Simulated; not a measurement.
in.yaml

```yaml
crystal:
  periodic: [false, false, false]
  atoms:
    - {symbol: Si, position_ang: [0.000000, 0.000000, 1.005045]}
    - {symbol: B, position_ang: [0.000000, 0.000000, -3.525955]}
    - {symbol: H, position_ang: [0.000000, 0.000000, 2.520910]}
basis:
  gaussian: {orbitals: STO-3G}
magnetization: {spin_polarized: false}
correlation: {method: mrci, electrons: outside_noble_gas}
scf: {lower_state_search: off}
```

```sh
$ dft run in.yaml --threads 1 --pin off --events-out ev --progress --plain --max-ram 2393MiB
```

**Question.** One thing in this input was set wrong on purpose, beside settings that are merely unusual. What is the gravest fault, and what does the program do?

**Answer.** A method name that the input doesn't accept. How the run ends: refused.
```
Error: YAML parse error: error: line 10 column 23: unknown variant `mrci`, expected one of mp2, rpa, ccsd, ccsd_t, bccd, bccd_t, ccsdt, ccsdt_q, ccsdt_q_b, ccsdtq, fci, sc_nevpt2, fic_nevpt4_sd, fic_mrcisd_q, fic_mrcisd_q_relaxed
  --> <input>:10:23
   |
 8 |   gaussian: {orbitals: STO-3G}
 9 | magnetization: {spin_polarized: false}
10 | correlation: {method: mrci, electrons: outside_noble_gas}
   |                       ^ unknown variant `mrci`, expected one of mp2, rpa, ccsd, ccsd_t, bccd, bccd_t, ccsdt, ccsdt_q, ccsdt_q_b, ccsdtq, fci, sc_nevpt2, fic_nevpt4_sd, fic_mrcisd_q, fic_mrcisd_q_relaxed
11 | scf: {lower_state_search: off}
   |
```

The CCSD(T)/STO-3G run behind this (3 atoms in its input) lasted 0.03 s of wall time on one thread of Arm Neoverse V1. The host was shared, and the program was a development build.
